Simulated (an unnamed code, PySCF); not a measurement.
Gas-phase reaction (SMILES): c1ccsc1 [thiophene] + 4 C (CH4) + S (H2S) → 2 C=C (C2H4) + CC (C2H6) + 2 CS (CH4S) [methanethiol]; bond separation energy.

Each molecule is optimised on its own at B3LYP-D3(BJ)/def2-TZVP (unnamed code). Correlated levels leave the core frozen unless marked. Spin-orbit coupling is left out. No relativistic terms. CBS(X,Y): correlation extrapolated as X^-3; Hartree-Fock from the larger set. [CCSD(T)-MP2]/basis is that difference in the basis named. Unstable Hartree-Fock reference: c1ccsc1. Thermal terms are rigid-rotor harmonic-oscillator values from B3LYP-D3(BJ) frequencies (PySCF) at 298.15 K and 1 atm. 1 Eh = 627.5095 kcal/mol.

| species | E, RI-MP2/CBS(cc-pV(T+d)Z,cc-pV(Q+d)Z)+[CCSD(T)-MP2]/cc-pV(T+d)Z (unnamed code) (Eh) | E, wB97X-V/def2-TZVPD (unnamed code) (Eh) | H - E (Eh) | G - E (Eh) |
|---|---|---|---|---|
| c1ccsc1 | -552.37343 | -552.97265 | 0.07160 | 0.04004 |
| C (CH4) | -40.46125 | -40.51531 | 0.04840 | 0.02728 |
| C=C (C2H4) | -78.47961 | -78.58890 | 0.05494 | 0.03009 |
| CC (C2H6) | -79.71807 | -79.82947 | 0.07887 | 0.05302 |
| CS (CH4S) | -438.22452 | -438.65488 | 0.05042 | 0.02163 |
| S (H2S) | -398.96967 | -399.34268 | 0.01881 | -0.00454 |

### Question
Work out ΔE and ΔH, ΔG, ΔS and the equilibrium constant at 298.15 K at the first level, then ΔH at the second.

### Answer

1. ΔE = [2×(-78.47961) + (-79.71807) + 2×(-438.22452)] - [(-552.37343) + 4×(-40.46125) + (-398.96967)] = 0.06177 Eh = 38.8 kcal/mol at RI-MP2/CBS(cc-pV(T+d)Z,cc-pV(Q+d)Z)+[CCSD(T)-MP2]/cc-pV(T+d)Z.
2. The terms H - E add up to 0.00558 Eh, so ΔH = (0.06177 + (0.00558))×627.5095 = 42.3 kcal/mol.
3. The terms G - E add up to 0.01184 Eh, so ΔG = 46.2 kcal/mol, and ΔS = (0.00558 - (0.01184))×627509.5/298.15 = -13.2 cal/(mol K).
4. log10 K = -ΔG/(RT ln 10) = -33.9, with RT ln 10 = 1.3642 kcal/mol.
5. At wB97X-V/def2-TZVPD the same steps give ΔE = 37.4 and ΔH = 40.9 kcal/mol, a shift of -1.4 from the first level.
6. Tabulated enthalpies of formation (c1ccsc1 27.5 kcal/mol, G2/97 table; C (CH4) -17.8 kcal/mol, ATcT 1.112; C=C (C2H4) 12.6 kcal/mol, ATcT 1.112; CC (C2H6) -20.0 kcal/mol, ATcT 1.112; CS (CH4S) -5.5 kcal/mol, G2/97 table; S (H2S) -4.9 kcal/mol, G2/97 table) give ΔH = 42.8, so the errors are -0.5 and -1.9 kcal/mol; the tables hold anharmonic motion, scalar relativity, which both levels lack, and core correlation, which the frozen-core level lacks. G2/97 and CRC values are older and not checked against later work.
